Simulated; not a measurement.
Ideal-gas functions of H6N2Si, SMILES `NN[SiH3]` at 800 K and 1 bar, from a frequency run at PBE0-D4/def2-TZVP.

Molar mass 62.15 g/mol, point group Cs (symmetry number 1), electronic degeneracy 1, moments of inertia 16.285, 93.605, 101.383 u Å². Harmonic wavenumbers (cm⁻¹, unscaled): 82, 147, 247, 453, 667, 720, 832, 909, 915, 952, 995, 1209, 1322, 1415, 1689, 2178, 2200, 2230, 3484, 3567, 3646.

Use S(trans) = R[1.5 ln M + 2.5 ln T − 1.1517]; rotational temperatures θ = 24.2544 K / I; S(rot) = R[ln(√π/σ · √(T³/θAθBθC)) + 1.5]; for each mode x = 1.438777 ν̃/T, S = R[x/(eˣ − 1) − ln(1 − e⁻ˣ)] and H = RT x/(eˣ − 1); 1 cm⁻¹ = 0.0119627 kJ/mol; R = 8.31446 J/(mol·K).

Task: By hand: the entropy, in J/(mol·K).

Result: Translation 180.9. Rotation: θ = 1.4894, 0.2591, 0.2392 K, giving 110.5. Vibration, mode by mode: 24.24, 19.40, 15.13, 10.24, 7.28, 6.72, 5.70, 5.10, 5.05, 4.79, 4.50, 3.32, 2.83, 2.48, 1.68, 0.83, 0.80, 0.77, 0.11, 0.10, 0.09, in all 121.2. Electronic 0.0. Sum 412.6 J/(mol·K).

Task: By hand: H − E and G − E in kJ/mol, counted from the electronic energy.

Result: Zero-point energy ½ × 29859 × 0.0119627 = 178.6; thermal vibration 49.0; translation, rotation and pV give 4 RT = 26.6. H − E = 254.2 kJ/mol, and G − E = 254.2 − 800 × 412.6/1000 = -75.9 kJ/mol.

Vibration gives 29 % of the entropy, 43.6 J/(mol·K) of it from the modes under 150 cm⁻¹: soft modes count most, and the harmonic formula is weakest for them. The sum counts one conformer and one mirror image; others add a mixing term.

Wall-clock times of runs on this molecule (9 atoms): PBE0-D4/def2-TZVP relaxation, 16 s; PBE0-D4/def2-TZVP vibrational analysis, 46 s. They ran on 2 threads (processor not recorded). The program was a development build.
